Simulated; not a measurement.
Two isomers of C3H6FN: A = `CCC(=N)F`, B = `C=C(N)CF`.

Gas-phase electronic energies from the program, PBE0-D4/def2-TZVP geometries. CCSD(T)/CBS is the MP2 limit (def2-TZVPP, def2-QZVPP) plus CCSD(T) − MP2 in def2-TZVPP, frozen cores. DFT in def2-TZVPP. B3LYP here is the variant with VWN-RPA as its local correlation; programs differ in this. One conformer a species, not always the lowest.

A:

Z-matrix (Å, degrees):
```
C
C 1 1.525
H 1 1.092 2 110.9
H 1 1.091 2 110.2 3 -119.6
H 1 1.091 2 111.2 3 120.5
C 2 1.486 1 112.5 3 -60.9
H 2 1.090 1 111.3 3 59.5
H 2 1.095 1 109.8 3 178.9
F 6 1.357 2 111.6 1 -62.4
N 6 1.247 2 126.4 1 117.2
H 10 1.018 6 111.6 2 -179.8
```

B:

```xyz
11

C     0.5081    0.3674    1.3579
C     0.0944   -0.1160    0.1840
N    -0.0065   -1.4539   -0.1460
C    -0.1855    0.7995   -0.9631
F    -1.3894    0.4591   -1.5718
H     0.7879   -0.2828    2.1785
H     0.6013    1.4337    1.5082
H    -0.7204   -1.6577   -0.8282
H    -0.0298   -2.0887    0.6356
H     0.5920    0.7050   -1.7284
H    -0.2522    1.8344   -0.6266
```

(1) Which isomer does CCSD(T)/CBS put lower? Give the gap. (An estimate is asked.)

(2) Give E(B) − E(A) in kJ/mol with r2SCAN-D4, MP2/def2-TZVPP, ωB97M-V, B3LYP-D4, HF/def2-TZVPP, B3LYP, PBE0-D4. (Estimate.)

Largest T1 diagnostic: 0.012.

Results:

(1) The calculation gave: A, by 53.3 kJ/mol.

(2) Computed: r2SCAN-D4 56.5, MP2/def2-TZVPP 57.8, ωB97M-V 56.2, B3LYP-D4 51.0, HF/def2-TZVPP 57.2, B3LYP 52.3, PBE0-D4 53.4. None reverses the order clearly.

Wall-clock times of runs on species here (11 atoms): PBE0-D4/def2-TZVPP single point (2 runs), 2 to 2.1 s each; B97M-V/def2-TZVPP single point, 7 s; MP2/def2-QZVPP single point (2 runs), 19 to 25 s each; CCSD(T)/def2-TZVPP single point (2 runs), 1.9 to 2.3 min each. They ran on 4 threads of Arm Neoverse V1. The hosts were shared, so the times are rough. The program was a development build.
